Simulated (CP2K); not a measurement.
# CH7AlSi (SMILES C[SiH2][AlH2]): GFN1-xTB

Aim: the energy difference between two shapes of CH7AlSi at GFN1-xTB, from 2 runs. 

The results are computed with CP2K 2026.2.

### 1 The structure to begin with

CH7AlSi has 10 atoms, charge 0, and is taken as a singlet. As SMILES, `C[SiH2][AlH2]`. The shape comes from GFN2-xTB, which is rough for such elements, and wasn't checked as a minimum.

Bond lengths: C1–Si2 1.921 Å, Si2–Al3 2.433 Å, C1–H4 1.086 Å, C1–H5 1.087 Å, C1–H6 1.087 Å, Si2–H7 1.488 Å, Si2–H8 1.488 Å, Al3–H9 1.567 Å, Al3–H10 1.567 Å. Some angles: C1–Si2–Al3 110.5°, C1–Si2–H7 105.4°, C1–Si2–H8 105.4°, Al3–Si2–H7 115.6°, Al3–Si2–H8 115.7°, Si2–C1–H4 112.2°, Si2–C1–H5 110.8°, Si2–C1–H6 110.8°, Si2–Al3–H9 125.8°, Si2–Al3–H10 125.7°.

### 2 A single-point energy at GFN1-xTB

Input file calc.inp:

```
&GLOBAL
   PROJECT calc
   RUN_TYPE ENERGY
   PRINT_LEVEL MEDIUM
&END GLOBAL
&FORCE_EVAL
   METHOD Quickstep
   &DFT
      &QS
         METHOD XTB
         EPS_DEFAULT 1.0E-10
         &XTB
            GFN_TYPE TBLITE
            &TBLITE
               METHOD GFN1
            &END TBLITE
            CHECK_ATOMIC_CHARGES F
         &END XTB
      &END QS
      &POISSON
         PERIODIC NONE
         POISSON_SOLVER ANALYTIC
      &END POISSON
      &SCF
         SCF_GUESS ATOMIC
         EPS_SCF 1.0E-07
         MAX_SCF 150
         ADDED_MOS 2
         &DIAGONALIZATION
            ALGORITHM STANDARD
         &END DIAGONALIZATION
         &MIXING
            METHOD DIRECT_P_MIXING
            ALPHA 0.4
         &END MIXING
         &SMEAR ON
            METHOD FERMI_DIRAC
            ELECTRONIC_TEMPERATURE [K] 300
         &END SMEAR
      &END SCF
      &PRINT
         &MOMENTS
            PERIODIC F
            REFERENCE COM
            MAX_MOMENT 1
         &END MOMENTS
         &MO ON
            ENERGIES T
            OCCUPATION_NUMBERS T
            NDIGITS 6
            &EACH
               QS_SCF 0
            &END EACH
            ADD_LAST NUMERIC
         &END MO
         &HIRSHFELD OFF
         &END HIRSHFELD
      &END PRINT
   &END DFT
   &SUBSYS
      &CELL
         ABC 17.1 15.4 16.4
         PERIODIC NONE
      &END CELL
      &COORD
         C      6.805235     8.575420     6.847035
         Si     7.933085     7.084690     7.289045
         Al     9.668925     7.765280     8.852345
         H      6.019415     8.302730     6.149275
         H      7.383775     9.377900     6.396065
         H      6.330775     8.978180     7.738465
         H      8.413875     6.551480     5.985735
         H      7.010625     6.022100     7.772335
         H      9.548565     7.756780    10.414265
         H     11.080585     8.324530     8.465995
      &END COORD
   &END SUBSYS
&END FORCE_EVAL
```

Launch:

```
$ OMP_NUM_THREADS=1 cp2k.psmp -i calc.inp -o calc.out
```

The program printed, cut to the lines that bear on the results:

```text
CP2K| version string:                                       CP2K version 2026.2
[...]
 GLOBAL| Method name                                                        CP2K
[...]
 GLOBAL| Run type                                                         ENERGY
[...]
                             - Atoms:                                         10
[...]
                             - Spherical basis functions:                     36
[...]
 Number of electrons:                                                         18
[...]
  *** SCF run converged in    12 steps ***
[...]
  Fermi energy:                                                -0.27552056356278
[...]
 TB_DIPOLE| Moment [Debye]         -1.06265471       0.15190690      -0.78731094
 TB_DIPOLE| Derivative [a.u.]       0.00000000       0.00000000       0.00000000
[...]
 ENERGY| Total FORCE_EVAL ( QS ) energy [hartree]             -8.996954785925098
[...]
```

Wall time 0.41 s (1 thread of Arm Neoverse N1, shared host); peak memory 0.14 GiB.

### 3 The distorted shape at the same level

Input file qs.inp:

```
&GLOBAL
  PROJECT_NAME qs
  RUN_TYPE ENERGY
  PRINT_LEVEL MEDIUM
&END GLOBAL
&FORCE_EVAL
  METHOD QS
  &DFT
    CHARGE 0
    MULTIPLICITY 1
    # Quickstep
    &QS
      METHOD XTB
      EPS_DEFAULT 1.0E-10
      &XTB
        GFN_TYPE TBLITE
        &TBLITE
          METHOD GFN1
        &END TBLITE
        CHECK_ATOMIC_CHARGES F
      &END XTB
    &END QS
    &POISSON
      PERIODIC NONE
      POISSON_SOLVER ANALYTIC
    &END POISSON
    # self-consistent field
    &SCF
      SCF_GUESS ATOMIC
      EPS_SCF 1.0E-07
      MAX_SCF 150
      ADDED_MOS 2
      &DIAGONALIZATION
        ALGORITHM STANDARD
      &END DIAGONALIZATION
      &MIXING
        METHOD DIRECT_P_MIXING
        ALPHA 0.4
      &END MIXING
      &SMEAR ON
        METHOD FERMI_DIRAC
        ELECTRONIC_TEMPERATURE [K] 300
      &END SMEAR
    &END SCF
    # extra output
    &PRINT
      &MOMENTS
        PERIODIC F
        REFERENCE COM
        MAX_MOMENT 1
      &END MOMENTS
      &MO ON
        ENERGIES T
        OCCUPATION_NUMBERS T
        NDIGITS 6
        &EACH
          QS_SCF 0
        &END EACH
        ADD_LAST NUMERIC
      &END MO
      &HIRSHFELD OFF
      &END HIRSHFELD
    &END PRINT
  &END DFT
  &SUBSYS
    # box in angstrom
    &CELL
      ABC [angstrom] 17.2 15.4 16.4
      PERIODIC NONE
    &END CELL
    &COORD
      C      6.733391     8.726279     6.848709
      Si     7.973709     7.102092     7.260294
      Al     9.571753     7.798649     8.857242
      H      6.014097     8.247700     6.020954
      H      7.332606     9.421798     6.393103
      H      6.276363     8.846383     7.771109
      H      8.446383     6.657626     6.033151
      H      7.026087     5.978202     7.628414
      H      9.323928     7.747678    10.379046
      H     11.185903     8.339597     8.335319
    &END COORD
  &END SUBSYS
&END FORCE_EVAL
```

Launch:

```
$ OMP_NUM_THREADS=1 cp2k.psmp qs.inp > qs.out
```

The program printed, cut to the lines that bear on the results:

```text
CP2K| version string:                                       CP2K version 2026.2
[...]
 GLOBAL| Method name                                                        CP2K
[...]
 GLOBAL| Run type                                                         ENERGY
[...]
                             - Atoms:                                         10
[...]
                             - Spherical basis functions:                     36
[...]
 Number of electrons:                                                         18
[...]
  *** SCF run converged in    12 steps ***
[...]
  Fermi energy:                                                -0.28776576881085
[...]
 TB_DIPOLE| Moment [Debye]         -1.01467055      -0.18699223      -0.48831921
 TB_DIPOLE| Derivative [a.u.]       0.00000000       0.00000000       0.00000000
[...]
 ENERGY| Total FORCE_EVAL ( QS ) energy [hartree]             -8.962847415206202
[...]
```

Wall time 0.4 s (1 thread of Arm Neoverse N1, shared host); peak memory 0.14 GiB.

### 4 What came out

Level: GFN1-xTB.

| quantity | value |
| --- | --- |
| first shape: total energy | -8.99695 Eh |
| first shape: dipole moment (from atomic charges alone) | 1.33 D |
| first shape: HOMO energy | -10.95 eV |
| first shape: LUMO energy | -6.60 eV |
| first shape: HOMO–LUMO gap | 4.35 eV |
| distorted shape: total energy | -8.96285 Eh |
| distorted shape: dipole moment (from atomic charges alone) | 1.14 D |
| distorted shape: HOMO energy | -10.89 eV |
| distorted shape: LUMO energy | -6.93 eV |
| distorted shape: HOMO–LUMO gap | 3.95 eV |
| energy change with the atoms displaced | 0.928 eV |

What this shows: With the atoms displaced the energy rises by 0.93 eV (21.4 kcal/mol). The first shape isn't relaxed at this level, so the change isn't measured from a minimum. The dipole (first shape) comes from point charges on the atoms alone, without atomic dipoles, so it is partial. The dipole (distorted shape) comes from point charges on the atoms alone, without atomic dipoles, so it is partial.
